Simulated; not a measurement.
Input (CCSD(T)/aug-cc-pV(T+d)Z): A basis named .json is the Basis Set Exchange file of that set.

Input:
```yaml
crystal:
  periodic: [false, false, false]
  atoms:
    - {symbol: Si, position_ang: [-0.00000000, -0.00000000, -0.55379892]}
    - {symbol: O, position_ang: [0.00000000, 0.00000000, 0.96914810]}
basis:
  gaussian:
    orbitals: aug-cc-pV_T+d_Z.json
total_charge: 1
magnetization: {spin_polarized: true, initial_magnetization: 1}
correlation: {method: ccsd_t, electrons: outside_noble_gas}
```

Output:

```
WARN dft: RAYON_NUM_THREADS=1 ignored (pool sized by the plan → 1); use --threads N
Functional definition: HF
integrals: 0.18 GiB planned
617 factors; integrals over basis functions are off by at most 6.2e-4 eV
mean field: 0.20 GiB planned
mean field evaluation 1: about -9874.0013 eV, gradient 6.4e1 eV
mean field evaluation 2: about -9874.0019 eV, gradient 6.4e1 eV
mean field evaluation 4: about -9889.0244 eV, gradient 1.1e1 eV
mean field evaluation 8: about -9890.0180 eV, gradient 1.5e0 eV
mean field evaluation 16: about -9890.3331 eV, gradient 5.4e-4 eV
mean field evaluation 32: about -9890.8658 eV, gradient 1.7e-2 eV
mean field evaluation 64: about -9890.3331 eV, gradient 5.3e-3 eV
mean field evaluation 96: about -9889.3002 eV, gradient 8.1e-1 eV
mean field evaluation 128: about -9890.8633 eV, gradient 1.2e-1 eV
mean field evaluation 160: about -9890.8658 eV, gradient 3.4e-3 eV
mean field evaluation 192: about -9890.8658 eV, gradient 5.3e-5 eV
mean field evaluation 224: about -9889.1247 eV, gradient 4.2e0 eV
mean field evaluation 256: about -9884.8063 eV, gradient 1.4e1 eV
mean field evaluation 288: about -9888.3976 eV, gradient 4.7e0 eV
mean field evaluation 320: about -9886.6205 eV, gradient 7.8e0 eV
mean field evaluation 352: about -9883.2823 eV, gradient 7.3e-2 eV
mean field evaluation 384: about -9887.1042 eV, gradient 9.0e-1 eV
mean field evaluation 416: about -9882.5400 eV, gradient 6.7e-2 eV
mean field evaluation 448: about -9890.3330 eV, gradient 3.1e-2 eV
mean field evaluation 480: about -9889.2358 eV, gradient 1.1e0 eV
mean field evaluation 512: about -9889.3427 eV, gradient 5.9e-1 eV
mean field evaluation 544: about -9888.9826 eV, gradient 3.0e0 eV
mean field evaluation 576: about -9889.3770 eV, gradient 6.3e-1 eV
mean field evaluation 608: about -9889.0631 eV, gradient 4.6e0 eV
mean field evaluation 640: about -9889.3108 eV, gradient 1.9e0 eV
mean field evaluation 672: about -9885.4120 eV, gradient 4.6e-1 eV
mean field evaluation 704: about -9885.2671 eV, gradient 4.3e-2 eV
mean field evaluation 736: about -9881.0978 eV, gradient 3.2e0 eV
mean field evaluation 768: about -9880.6679 eV, gradient 2.3e0 eV
mean field evaluation 800: about -9878.4717 eV, gradient 2.5e1 eV
mean field evaluation 832: about -9890.8658 eV, gradient 4.1e-3 eV
mean field evaluation 864: about -9887.1238 eV, gradient 9.2e-3 eV
mean field evaluation 896: about -9889.2821 eV, gradient 7.6e-1 eV
mean field evaluation 928: about -9889.3170 eV, gradient 6.8e-1 eV
mean field -9890.86589595 eV, -363.4826174065 hartree, gradient 2.9e-6 eV, S^2 0.766008; 15 other end points of the search recorded, 0 dependent functions left out
determinant -9890.86589595 eV, -363.4826174065 hartree, with singles and doubles -9898.39481392 eV, -363.7593000387 hartree
determinant -9890.86580250 eV, -363.4826139723 hartree, with singles and doubles -9898.39461891 eV, -363.7592928722 hartree
determinant -9890.33307419 eV, -363.4630365679 hartree, with singles and doubles -9898.64610946 eV, -363.7685349794 hartree
determinant -9890.86589595 eV, -363.4826174065 hartree, with singles and doubles -9898.32087864 eV, -363.7565829670 hartree
determinant -9890.86580250 eV, -363.4826139723 hartree, with singles and doubles -9898.32116630 eV, -363.7565935385 hartree
determinant -9890.33307419 eV, -363.4630365679 hartree, with singles and doubles -9898.63484698 eV, -363.7681210910 hartree
6 core orbitals not correlated
reference -9890.33307419 eV, -363.4630365679 hartree; 5, 4 occupied and 90, 91 virtual orbitals, 617 factors
second order -7.55919664 eV of doubles, -0.00000000 eV of singles
coupled cluster: 0.45 GiB planned
cycle   1  -8.30177122 eV  change    1.6e-6 eV  update   4.6e-6
perturbative correction -0.42782553 eV, -0.0157222982 hartree
Total energy: -9899.06267094 eV, -363.7838433315 hartree
```

The total energy is that of the ²Σ⁺ state of SiO⁺. Its unrestricted Hartree–Fock reference (-9890.333 eV, S² 0.80) is a saddle point with respect to orbital rotations and lies above the lowest Hartree–Fock solution found (-9890.866 eV), but it gives the lowest CCSD energy of the three determinants tried. Its T1 diagnostic is large (0.077), so the CCSD(T) value should be taken with caution.
